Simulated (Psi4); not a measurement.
**[OF2]+ (SMILES F[O+]F): UM06-L/cc-pV5Z (density fitting, sweep point 4)**

Aim: the vertical doublet–quartet gap of [OF2]+ at UM06-L/cc-pV5Z (density fitting, sweep point 4), from 2 runs. 

Program for the calculation: Psi4 1.11.

## Step 1: The system as given

The species is [OF2]+ (3 atoms), meant as a doublet with charge +1. As SMILES, `F[O+]F`. The coordinates come from a PBE0-D4/def2-TZVP relaxation.

Bond lengths: F1–O2 1.297 Å, O2–F3 1.297 Å. Angles: F1–O2–F3 108.0°.

## Step 2: The energy at UM06-L/cc-pV5Z (density fitting, sweep point 4)

job.in

```
memory 1600 mb

molecule {
  1 2
  F      0.920200    -0.309010     0.473410
  O      0.000640     0.505210     0.055670
  F     -0.920840    -0.196190    -0.529090
  symmetry c1
}

set basis cc-pV5Z
set reference uks
set puream true
set scf_type df
set dft_radial_points 99
set dft_spherical_points 590
set maxiter 100

energy("m06-l")
```

The run is started by

```bash
$ psi4 -n 1 job.in job.out
```

job.out:

```text
[...]
  Running in c1 symmetry.
[...]
  Nuclear repulsion =   79.155290775448890
[...]
  Multiplicity = 2
[...]
  Nalpha       = 13
  Nbeta        = 12
[...]
    Number of basis functions: 273
[...]
   @DF-UKS iter   1:  -274.22938178727304    4.15942e-01   1.70289e-03 DIIS/ADIIS
[...]
   @DF-UKS iter  10:  -274.29725549592422   -1.49703e-08   1.19556e-07 DIIS
[...]
   @S^2 Observed:                7.532201356E-01
[...]
    Orbital Energies [Eh]
    ---------------------
    Alpha Occupied:
       1A    -25.004765     2A    -25.004762     3A    -19.670061
       4A     -1.798951     5A     -1.638705     6A     -1.308165
       7A     -1.021042     8A     -0.964106     9A     -0.958586
      10A     -0.821546    11A     -0.786731    12A     -0.786364
      13A     -0.706517
    Alpha Virtual:
      14A     -0.460296    15A     -0.409852    16A     -0.037829
      17A     -0.035877    18A     -0.017348    19A      0.005385
      20A      0.091390    21A      0.101872    22A      0.126191
      23A      0.130618    24A      0.131707    25A      0.224278
[...]
  @DF-UKS Final Energy:  -274.29725549592422
   => Energetics <=
    Nuclear Repulsion Energy =             79.1552907754488899
    One-Electron Energy =                -528.2797799329483723
    Two-Electron Energy =                 203.7418218709368318
    DFT Exchange-Correlation Energy =     -28.9145882093615327
    Empirical Dispersion Energy =           0.0000000000000000
    VV10 Nonlocal Energy =                  0.0000000000000000
    Total Energy =                       -274.2972554959242188
[...]
 Multipole Moments:
 ------------------------------------------------------------------------------------
     Multipole            Electronic (a.u.)      Nuclear  (a.u.)        Total (a.u.)
 ------------------------------------------------------------------------------------
 L = 1.  Multiply by 2.5417464519 to convert [e a0] to [Debye]
 Dipole X            :         -0.0125321            0.0231422            0.0106101
 Dipole Y            :         -0.2316383            0.4280823            0.1964440
 Dipole Z            :          0.0000000            0.0000000            0.0000000
 Magnitude           :                                                    0.1967303
[...]
```

It took 2.3 min on 1 thread of Intel Xeon at 2.70GHz, shared host; peak memory 1.4 GiB.

## Step 3: The quartet

f2o.inp

```
memory 1.6 GB

molecule {
  1 4
  F      0.920200    -0.309010     0.473410
  O      0.000640     0.505210     0.055670
  F     -0.920840    -0.196190    -0.529090
  symmetry c1
}

set globals {
  basis cc-pV5Z
  reference uks
  puream true
  scf_type df
  dft_radial_points 99
  dft_spherical_points 590
  maxiter 100
}

result, w = energy('m06-l', return_wfn=True)
print_variables()
```

The run is started by

```bash
$ psi4 -i f2o.inp -o f2o.out -n 1
```

f2o.out:

```text
[...]
  Running in c1 symmetry.
[...]
  Nuclear repulsion =   79.155290775448890
[...]
  Multiplicity = 4
[...]
  Nalpha       = 14
  Nbeta        = 11
[...]
    Number of basis functions: 273
[...]
   @DF-UKS iter   1:  -273.99327892383945    6.52045e-01   1.08858e-03 ADIIS/DIIS
[...]
   @DF-UKS iter  12:  -274.03197625692241    3.48013e-07   4.42687e-07 DIIS
[...]
   @S^2 Observed:                3.764618465E+00
[...]
    Orbital Energies [Eh]
    ---------------------
    Alpha Occupied:
       1A    -24.995426     2A    -24.995407     3A    -19.590814
       4A     -1.791177     5A     -1.656805     6A     -1.323944
       7A     -1.032903     8A     -0.975474     9A     -0.954760
      10A     -0.835390    11A     -0.825450    12A     -0.812142
      13A     -0.706480    14A     -0.487187
    Alpha Virtual:
      15A     -0.429129    16A     -0.039490    17A     -0.036566
      18A     -0.015200    19A      0.008074    20A      0.094831
      21A      0.106665    22A      0.128568    23A      0.134283
      24A      0.134367    25A      0.225704    26A      0.377227
[...]
  @DF-UKS Final Energy:  -274.03197625692241
   => Energetics <=
    Nuclear Repulsion Energy =             79.1552907754488899
    One-Electron Energy =                -528.5020998572429107
    Two-Electron Energy =                 204.3408180784929868
    DFT Exchange-Correlation Energy =     -29.0259852536213394
    Empirical Dispersion Energy =           0.0000000000000000
    VV10 Nonlocal Energy =                  0.0000000000000000
    Total Energy =                       -274.0319762569224054
[...]
 Multipole Moments:
 ------------------------------------------------------------------------------------
     Multipole            Electronic (a.u.)      Nuclear  (a.u.)        Total (a.u.)
 ------------------------------------------------------------------------------------
 L = 1.  Multiply by 2.5417464519 to convert [e a0] to [Debye]
 Dipole X            :         -0.0137757            0.0231422            0.0093666
 Dipole Y            :         -0.2464293            0.4280823            0.1816530
 Dipole Z            :          0.0000000            0.0000000            0.0000000
 Magnitude           :                                                    0.1818943
[...]
```

Run time: 2.5 min. Hardware: 1 thread of Intel Xeon at 2.70GHz, shared host; peak memory 1.4 GiB.

## Step 4: What came out

Level: UM06-L/cc-pV5Z (density fitting, sweep point 4).

| quantity | value |
| --- | --- |
| doublet: total energy | -274.29726 Eh |
| doublet: HOMO energy (highest over α and β) | -19.23 eV |
| doublet: LUMO energy (lowest over α and β) | -17.00 eV |
| doublet: ⟨S²⟩ | 0.753 |
| quartet: total energy | -274.03198 Eh |
| quartet: HOMO energy (highest over α and β) | -13.26 eV |
| quartet: ⟨S²⟩ | 3.765 |
| vertical energy of the quartet above the doublet | 7.219 eV |

At this shape the quartet lies 7.22 eV (696 kJ/mol) above the doublet.
